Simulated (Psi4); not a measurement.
# MP3/cc-pVTZ run of CH3Al (SMILES C[Al]), part 2 of 2

Psi4 1.11. Earlier steps stand in the parts before.

**3. The doublet cation at the same level**

calc.dat

```
memory 2200 mb

molecule molecule1 {
  1 2
  C     -0.131220    -0.057510     0.054000
  Al     1.572690     0.689240    -0.647230
  H     -0.230740    -1.127460    -0.171770
  H     -0.205100     0.049890     1.144270
  H     -1.005630     0.445840    -0.379270
  symmetry c1
  no_reorient
  no_com
}

set {
  reference       uhf
  puream          true
  e_convergence   1e-09
  d_convergence   1e-08
  scf_type        pk
  num_frozen_docc 6
  maxiter         100
  mp_type         conv
}

energy_value, wavefunction = energy("mp3/cc-pVTZ", return_wfn=True)
print_variables()
```

The run is started by

```sh
$ psi4 calc.dat calc.out -n 1
```

calc.out:

```text
Psi4 1.11 release

   => Loading Basis Set <=

    Name: CC-PVTZ
    Role: ORBITAL
    Keyword: BASIS

         ---------------------------------------------------------
                                   SCF
                              UHF Reference
                        1 Threads,   2098 MiB Core
         ---------------------------------------------------------

  ==> Geometry <==

    Molecular point group: c1
    Full point group: C1

    Geometry (in Angstrom), charge = 1, multiplicity = 2:

       Center              X                  Y                   Z               Mass
    ------------   -----------------  -----------------  -----------------  -----------------
         C           -0.131220000000    -0.057510000000     0.054000000000    12.000000000000
         AL           1.572690000000     0.689240000000    -0.647230000000    26.981538530000
         H           -0.230740000000    -1.127460000000    -0.171770000000     1.007825032230
         H           -0.205100000000     0.049890000000     1.144270000000     1.007825032230
         H           -1.005630000000     0.445840000000    -0.379270000000     1.007825032230

  Running in c1 symmetry.

  Rotational constants: A =      5.36322  B =      0.17999  C =      0.17999 [cm^-1]
  Rotational constants: A = 160785.41816  B =   5395.97686  C =   5395.97595 [MHz]
  Nuclear repulsion =   38.261471693784713

  Charge       = 1
  Multiplicity = 2
  Electrons    = 21
  Nalpha       = 11
  Nbeta        = 10

  ==> Algorithm <==

  SCF Algorithm Type is PK.
  DIIS enabled.
  MOM disabled.
  Fractional occupation disabled.
  Guess Type is SAD.
  Energy threshold   = 1.00e-09
  Density threshold  = 1.00e-08
  Integral threshold = 1.00e-12

  ==> Primary Basis <==

  Basis Set: CC-PVTZ
    Blend: CC-PVTZ
    Number of shells: 40
    Number of basis functions: 106
    Number of Cartesian functions: 119
    Spherical Harmonics?: true
    Max angular momentum: 3

  ==> Integral Setup <==

  Using in-core PK algorithm.
   Calculation information:
      Number of atoms:                   5
      Number of AO shells:              40
      Number of primitives:            110
      Number of atomic orbitals:       119
      Number of basis functions:       106

      Integral cutoff                 1.00e-12
      Number of threads:                 1

  Performing in-core PK
  Using 32165912 doubles for integral storage.
  We computed 336610 shell quartets total.
  Whereas there are 336610 unique shell quartets.

  ==> DiskJK: Disk-Based J/K Matrices <==

    J tasked:                  Yes
    K tasked:                  Yes
    wK tasked:                  No
    Memory [MiB]:             1573
    Schwarz Cutoff:          1E-12

  Minimum eigenvalue in the overlap matrix is 1.8720244365E-03.
  Reciprocal condition number of the overlap matrix is 2.7433845833E-04.
    Using symmetric orthogonalization.

  ==> Pre-Iterations <==

  SCF Guess: Superposition of Atomic Densities via on-the-fly atomic UHF (no occupation information).

   -------------------------
    Irrep   Nso     Nmo
   -------------------------
     A        106     106
   -------------------------
    Total     106     106
   -------------------------

  ==> Iterations <==

                        Total Energy        Delta E     RMS |[F,P]|

   @UHF iter SAD:  -280.75417728986275   -2.80754e+02   0.00000e+00
   @UHF iter   1:  -281.15940366542327   -4.05226e-01   3.73801e-03 ADIIS/DIIS
   @UHF iter   2:  -281.24826308249231   -8.88594e-02   1.90369e-03 ADIIS/DIIS
   @UHF iter   3:  -281.27117651184551   -2.29134e-02   3.82397e-04 ADIIS/DIIS
   @UHF iter   4:  -281.27466528929034   -3.48878e-03   1.54941e-04 ADIIS/DIIS
   @UHF iter   5:  -281.27545817710961   -7.92888e-04   8.73239e-05 DIIS
   @UHF iter   6:  -281.27581982785136   -3.61651e-04   4.82835e-05 DIIS
   @UHF iter   7:  -281.27597619067501   -1.56363e-04   1.42380e-05 DIIS
   @UHF iter   8:  -281.27598766440849   -1.14737e-05   3.65573e-06 DIIS
   @UHF iter   9:  -281.27598820572121   -5.41313e-07   9.29197e-07 DIIS
   @UHF iter  10:  -281.27598822452086   -1.87997e-08   4.19689e-07 DIIS
   @UHF iter  11:  -281.27598822890212   -4.38126e-09   1.49045e-07 DIIS
   @UHF iter  12:  -281.27598822950063   -5.98504e-10   4.16315e-08 DIIS
   @UHF iter  13:  -281.27598822955304   -5.24096e-11   1.42555e-08 DIIS
   @UHF iter  14:  -281.27598822955792   -4.88853e-12   3.27308e-09 DIIS
  Energy and wave function converged.

  ==> Post-Iterations <==

   @Spin Contamination Metric:   3.239024816E-02
   @S^2 Expected:                7.500000000E-01
   @S^2 Observed:                7.823902482E-01
   @S   Expected:                5.000000000E-01
   @S   Observed:                5.000000000E-01

    Orbital Energies [Eh]
    ---------------------

    Alpha Occupied:

       1A    -58.779865     2A    -11.437484     3A     -5.189519
       4A     -3.500798     5A     -3.496786     6A     -3.496786
       7A     -1.156747     8A     -0.759697     9A     -0.759696
      10A     -0.743488    11A     -0.587391

    Alpha Virtual:

      12A     -0.179393    13A     -0.179392    14A     -0.078554
      15A      0.006105    16A      0.027028    17A      0.027028
      18A      0.049467    19A      0.066401    20A      0.066401
[... 28 lines of this table left out ...]
     105A      6.025929   106A     12.621280

    Beta Occupied:

       1A    -58.775291     2A    -11.426316     3A     -5.181104
       4A     -3.493635     5A     -3.493635     6A     -3.486008
       7A     -1.119322     8A     -0.751731     9A     -0.751730
      10A     -0.658152

    Beta Virtual:

[... 6 lines left out ...]
    Final Occupation by Irrep:
[... 6 lines left out ...]
  @UHF Final Energy:  -281.27598822955792
[... 3 lines left out ...]
    Nuclear Repulsion Energy =             38.2614716937847135
    One-Electron Energy =                -460.0297389162294621
    Two-Electron Energy =                 140.4922789928868099
    Total Energy =                       -281.2759882295579246
[... 23 lines left out ...]
 Dipole X            :        -32.0263128           34.4235913            2.3972784
 Dipole Y            :        -14.0356860           15.0863073            1.0506213
 Dipole Z            :         13.1802406          -14.1668232           -0.9865826
[... 20 lines left out ...]
 OEINTS: Overlap, kinetic, potential, dipole, and quadrupole integrals
[... 12 lines left out ...]
  CCL_ENERGY                    => (empty)
[... 21 lines left out ...]
  DIE_IF_NOT_CONVERGED          => (empty)
[... 16 lines left out ...]
  E_CONVERGENCE                 => 1e-09           !
[... 14 lines left out ...]
  LS_THC_WEIGHTS_TOLERANCE      => (empty)
[... 1 line left out ...]
  MAX_MOGRAD_CONVERGENCE        => (empty)
[... 1 line left out ...]
  MBIS_D_CONVERGENCE            => (empty)
[... 30 lines left out ...]
  PCG_CONVERGENCE               => (empty)
[... 18 lines left out ...]
  RMS_MOGRAD_CONVERGENCE        => (empty)
  R_CONVERGENCE                 => (empty)
[... 8 lines left out ...]
  TPDM_ABCD_TYPE                => (empty)
  WFN                           => (empty)
  WFN_TYPE                      => OMP3            !
  WRITER_FILE_LABEL             => (empty)
  ZORA_BASIS_TOLERANCE          => (empty)
  ZORA_NR_DEBUG                 => (empty)
  ZORA_PRUNING_SCHEME           => (empty)
  ZORA_RADIAL_POINTS            => (empty)
  ZORA_SPHERICAL_POINTS         => (empty)

 ==============================================================================
 ==============================================================================
 ==============================================================================

                             MP3

 ==============================================================================
 ==============================================================================
 ==============================================================================

	MO spaces per irreps...

	IRREP   FC   AOCC  BOCC  AVIR    BVIR  FV
	==========================================
	   A     6     5     4    95     96     0
	==========================================

	Computing MP2 energy using SCF MOs (Canonical MP2)...
	==============================================================================
	Nuclear Repulsion Energy (a.u.)    :    38.26147169378471
	SCF Energy (a.u.)                  :  -281.27598822955792
	REF Energy (a.u.)                  :  -281.27598822955792
	Alpha-Alpha Contribution (a.u.)    :    -0.02264880661156
	Alpha-Beta Contribution (a.u.)     :    -0.16688704567997
	Beta-Beta Contribution (a.u.)      :    -0.01838214073245
	Scaled_SS Correlation Energy (a.u.):    -0.01367698244800
	Scaled_OS Correlation Energy (a.u.):    -0.20026445481597
	SCS-MP2 Total Energy (a.u.)        :  -281.48992966682192
	SOS-MP2 Total Energy (a.u.)        :  -281.49294138894192
	SCSN-MP2 Total Energy (a.u.)       :  -281.34820269688333
	SCS-MP2-VDW Total Energy (a.u.)    :  -281.51011912170026
	SOS-PI-MP2 Total Energy (a.u.)     :  -281.50963009350988
	MP2 Correlation Energy (a.u.)      :    -0.20791799302398
	MP2 Total Energy (a.u.)            :  -281.48390622258188
	==============================================================================

	Computing MP3 energy using SCF MOs (Canonical MP3)...
	==============================================================================
	Nuclear Repulsion Energy (a.u.)    :    38.26147169378471
	SCF Energy (a.u.)                  :  -281.27598822955792
	REF Energy (a.u.)                  :  -281.27598822955792
	Alpha-Alpha Contribution (a.u.)    :    -0.02282022778938
	Alpha-Beta Contribution (a.u.)     :    -0.18645765475261
	Beta-Beta Contribution (a.u.)      :    -0.01813698050336
	MP2.5 Correlation Energy (a.u.)    :    -0.21766642803465
	MP2.5 Total Energy (a.u.)          :  -281.49365465759257
	SCS-MP3 Total Energy (a.u.)        :  -281.49480388432727
	3rd Order Energy (a.u.)            :    -0.01949687002138
	MP3 Correlation Energy (a.u.)      :    -0.22741486304535
	MP3 Total Energy (a.u.)            :  -281.50340309260326
	==============================================================================

	total time  =         33 seconds =       0.55 minutes

  Variable Map:
  ----------------------------------------------------------------------------
  "CURRENT CORRELATION ENERGY"             =>      -0.227414863045
  "CURRENT ENERGY"                         =>    -281.503403092603
  "CURRENT REFERENCE ENERGY"               =>    -281.275988229558
  "DD SOLVATION ENERGY"                    =>       0.000000000000
  "HF KINETIC ENERGY"                      =>     281.189518948842
  "HF POTENTIAL ENERGY"                    =>    -562.465507178400
  "HF TOTAL ENERGY"                        =>    -281.275988229558
  "HF VIRIAL RATIO"                        =>       2.000307512460
  "MP2 CORRELATION ENERGY"                 =>      -0.207917993024
  "MP2 DOUBLES ENERGY"                     =>      -0.207917993024
  "MP2 OPPOSITE-SPIN CORRELATION ENERGY"   =>      -0.166887045680
  "MP2 SAME-SPIN CORRELATION ENERGY"       =>      -0.041030947344
  "MP2 SINGLES ENERGY"                     =>       0.000000000000
  "MP2 TOTAL ENERGY"                       =>    -281.483906222582
  "MP2.5 CORRELATION ENERGY"               =>      -0.217666428035
  "MP2.5 DOUBLES ENERGY"                   =>      -0.217666428035
  "MP2.5 OPPOSITE-SPIN CORRELATION ENERGY" =>      -0.176672350216
  "MP2.5 SAME-SPIN CORRELATION ENERGY"     =>      -0.040994077818
  "MP2.5 SINGLES ENERGY"                   =>       0.000000000000
  "MP2.5 TOTAL ENERGY"                     =>    -281.493654657593
  "MP3 CORRELATION ENERGY"                 =>      -0.227414863045
  "MP3 DOUBLES ENERGY"                     =>      -0.227414863045
  "MP3 OPPOSITE-SPIN CORRELATION ENERGY"   =>      -0.186457654753
  "MP3 SAME-SPIN CORRELATION ENERGY"       =>      -0.040957208293
  "MP3 SINGLES ENERGY"                     =>       0.000000000000
  "MP3 TOTAL ENERGY"                       =>    -281.503403092603
  "NUCLEAR REPULSION ENERGY"               =>      38.261471693785
  "ONE-ELECTRON ENERGY"                    =>    -460.029738916229
  "PCM POLARIZATION ENERGY"                =>       0.000000000000
  "PE ENERGY"                              =>       0.000000000000
  "SCF ITERATION ENERGY"                   =>    -281.275988229558
  "SCF ITERATIONS"                         =>      14.000000000000
  "SCF TOTAL ENERGY"                       =>    -281.275988229558
  "SCS(N)-MP2 CORRELATION ENERGY"          =>      -0.072214467325
  "SCS(N)-MP2 TOTAL ENERGY"                =>    -281.348202696883
  "SCS-MP2 CORRELATION ENERGY"             =>      -0.213941437264
  "SCS-MP2 TOTAL ENERGY"                   =>    -281.489929666822
  "SCS-MP2-VDW CORRELATION ENERGY"         =>      -0.234130892142
  "SCS-MP2-VDW TOTAL ENERGY"               =>    -281.510119121700
  "SCS-MP3 CORRELATION ENERGY"             =>      -0.218815654769
  "SCS-MP3 TOTAL ENERGY"                   =>    -281.494803884327
  "SOS-MP2 CORRELATION ENERGY"             =>      -0.216953159384
  "SOS-MP2 TOTAL ENERGY"                   =>    -281.492941388942
  "SOS-PI-MP2 CORRELATION ENERGY"          =>      -0.233641863952
  "SOS-PI-MP2 TOTAL ENERGY"                =>    -281.509630093510
  "TWO-ELECTRON ENERGY"                    =>     140.492278992887

  Array Variable Map:
  ----------------------------------------------------------------------------
  "CURRENT DIPOLE"                         =>       2.397278412231 ... -0.986582579216 1 by 3
  "SCF DIPOLE"                             =>       2.397278412231 ... -0.986582579216 1 by 3
  "SCF TOTAL ENERGIES"                     =>    -280.754177289863 ... -281.275988229558 1 by 15

    Psi4 run time: 0:00:42.66
```

Run time: 45 s. Hardware: 1 thread of AMD EPYC 7R43 (Zen 3), shared host; peak memory 1.5 GiB.

**4. Outcome**

The summary covers parts 1 to 2.

Level: MP3/cc-pVTZ, 6 core orbitals frozen.

```
                                                                  quantity          value
                                               singlet CH3Al: total energy  -281.78956 Eh
                        singlet CH3Al: HOMO energy (Hartree–Fock orbitals)       -7.58 eV
                        singlet CH3Al: LUMO energy (Hartree–Fock orbitals)        1.22 eV
                      singlet CH3Al: HOMO–LUMO gap (Hartree–Fock orbitals)        8.80 eV
                singlet CH3Al: correlation energy (6 core orbitals frozen)     -264.2 mEh
                                              doublet cation: total energy  -281.50340 Eh
doublet cation: HOMO energy (Hartree–Fock orbitals) (highest over α and β)      -15.98 eV
 doublet cation: LUMO energy (Hartree–Fock orbitals) (lowest over α and β)       -6.07 eV
               doublet cation: correlation energy (6 core orbitals frozen)     -227.4 mEh
                         doublet cation: ⟨S²⟩ of the reference determinant          0.782
                        vertical ionisation energy (to the doublet cation)       7.787 eV
```

The vertical ionisation energy comes to 7.79 eV (180 kcal/mol).
